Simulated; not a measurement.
**SiH3⁺, triplet along the scale of all distances**

Starting geometry (PBE0/def2-TZVP stationary point for this spin, not checked as a minimum):

```xyz
4

Si    0.0000    0.0677   -0.0787
H     0.0000   -1.2255   -0.8234
H     0.4393   -0.3298    1.5083
H    -0.4393   -0.3298    1.5083
```

From there all distances are scaled together; atoms are numbered as listed. Energies are in eV, counted from the starting geometry at the same level.

Basis cc-pVDZ. Correlated methods freeze the noble-gas cores. R marks a restricted (for open shells ROHF) determinant. Active spaces: valence = (6e, 7o) chosen from the atoms' valence shells.

Runs in a small pair space aren't shown, since their orbitals change along the scan.

Full CI is exact within this basis and frozen core; it isn't the basis-set limit.

```json
{"scale of all distances": "0.880", "full CI": "0.921", "unpaired electrons (full CI)": "2.02", "error RHF": "-0.116", "error RMP2": "-0.075", "error RCCSD": "-0.015", "error RCCSDT(Q)": "0.000", "error CASSCF (valence space)": "0.052", "error MRCISD (valence space)": "-0.006"}
{"scale of all distances": "1.000", "full CI": "0.000", "unpaired electrons (full CI)": "2.03", "error RHF": "0.000", "error RMP2": "0.000", "error RCCSD": "0.000", "error RCCSDT(Q)": "0.000", "error CASSCF (valence space)": "0.000", "error MRCISD (valence space)": "0.000"}
{"scale of all distances": "1.131", "full CI": "0.445", "unpaired electrons (full CI)": "2.05", "error RHF": "0.202", "error RMP2": "0.121", "error RCCSD": "0.021", "error RCCSDT(Q)": "0.000", "error CASSCF (valence space)": "-0.043", "error MRCISD (valence space)": "0.006"}
{"scale of all distances": "1.324", "full CI": "1.843", "unpaired electrons (full CI)": "2.08", "error RHF": "0.488", "error RMP2": "0.277", "error RCCSD": "0.023", "error RCCSDT(Q)": "0.000", "error CASSCF (valence space)": "-0.118", "error MRCISD (valence space)": "0.008"}
{"scale of all distances": "1.529", "full CI": "3.148", "unpaired electrons (full CI)": "2.13", "error RHF": "0.315", "error RMP2": "0.299", "error RCCSD": "-0.002", "error RCCSDT(Q)": "0.000", "error CASSCF (valence space)": "-0.288", "error MRCISD (valence space)": "0.011"}
{"scale of all distances": "1.760", "full CI": "4.220", "unpaired electrons (full CI)": "2.24", "error RHF": "0.418", "error RMP2": "0.419", "error RCCSD": "-0.022", "error RCCSDT(Q)": "0.000", "error CASSCF (valence space)": "-0.471", "error MRCISD (valence space)": "-0.003"}
{"scale of all distances": "1.985", "full CI": "4.959", "unpaired electrons (full CI)": "2.47", "error RHF": "0.709", "error RMP2": "0.639", "error RCCSD": "-0.033", "error RCCSDT(Q)": "0.000", "error CASSCF (valence space)": "-0.589", "error MRCISD (valence space)": "-0.017"}
{"scale of all distances": "2.435", "full CI": "5.768", "unpaired electrons (full CI)": "3.17", "error RHF": "1.584", "error RMP2": "1.198", "error RCCSD": "-0.042*", "error RCCSDT(Q)": "0.000*", "error CASSCF (valence space)": "-0.694", "error MRCISD (valence space)": "-0.031"}
```

An asterisk marks runs whose energy the program itself flagged as in doubt.

Unpaired electrons are Σ n²(2−n)² over natural occupations. Errors are those of relative energies. In total energy the starting point itself misses full CI by: RHF 2.841, RMP2 0.725, RCCSD 0.076, RCCSDT(Q) 0.000, CASSCF (valence space) 1.571, MRCISD (valence space) 0.067 eV.

Spread of the error over the points with a reference, to 2.435 (largest less smallest): RCCSDT(Q) 0.001, MRCISD (valence space) 0.042, RCCSD 0.066, CASSCF (valence space) 0.746, RMP2 1.272, RHF 1.700 eV.

CASSCF lacks dynamic correlation, of which the bound molecule has more, so its curve rises 0.694 eV too little out to 2.435.

Cost: 168 timed runs behind this (inputs of 4 atoms) took 0.6 to 78 s of wall time each (median 2 s), on one thread of Arm Neoverse N1. Among them: PBE0/cc-pVDZ (8 runs), 0.9 to 8.5 s each; PBE/cc-pVDZ (8 runs), 0.84 to 18 s each; CCSD(T)/cc-pVDZ (16 runs), 0.63 to 17 s each; CCSDT(Q)/cc-pVDZ (16 runs), 4.1 to 51 s each. Launch command: `dft run in.yaml --threads 1 --pin off --events-out ev --progress --plain --max-ram 2393MiB`. This isn't a like-for-like benchmark. The hosts were shared with other jobs. The program was a development build.
